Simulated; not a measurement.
Input file:

```yaml
crystal:
  periodic: [false, false, false]
  atoms:
    - {symbol: W, position_ang: [0.000000, 0.000000, 0.000000]}
    - {symbol: H, position_ang: [0.000000, 0.000000, 1.689971]}
basis:
  gaussian: {orbitals: def2-TZVP}
total_charge: 1
magnetization: {spin_polarized: true, initial_magnetization: 4}
hamiltonian: {xc: hf}
output: {orbitals: {seedname: orbitals}}
```

```sh
$ dft run in.yaml --threads 1 --pin off --events-out ev --progress --plain --max-ram 4160MiB --backend cpu
```

Task: Roughly how long does this take on 1 thread of AMD EPYC 7R13, shared host, and how much host memory?

Result: 1 s wall and 0.11 GiB.

```
424 factors; integrals over basis functions are off by at most 8.8e-4 eV
mean field evaluation 1: about -1812.6192 eV, gradient 1.3e1 eV
mean field evaluation 2: about -1812.6236 eV, gradient 1.3e1 eV
mean field evaluation 4: about -1813.4511 eV, gradient 1.7e0 eV
mean field evaluation 8: about -1813.5443 eV, gradient 2.8e-1 eV
mean field evaluation 16: about -1813.5512 eV, gradient 6.5e-1 eV
mean field evaluation 32: about -1813.6015 eV, gradient 1.7e-4 eV
mean field evaluation 64: about -1813.5814 eV, gradient 1.2e-1 eV
mean field evaluation 96: about -1813.4916 eV, gradient 2.2e0 eV
mean field evaluation 128: about -1812.9679 eV, gradient 1.1e1 eV
mean field evaluation 160: about -1813.3283 eV, gradient 4.3e0 eV
mean field evaluation 192: about -1813.5480 eV, gradient 3.7e-2 eV
mean field -1813.60148862 eV, -66.6486254035 hartree, gradient 4.5e-6 eV, S^2 6.053899; 7 other end points of the search recorded, 0 dependent functions left out
reference -1813.60148862 eV, -66.6486254035 hartree; 9, 5 occupied and 37, 41 virtual orbitals, 424 factors
Total energy: -1813.60148862 eV, -66.6486254035 hartree
```
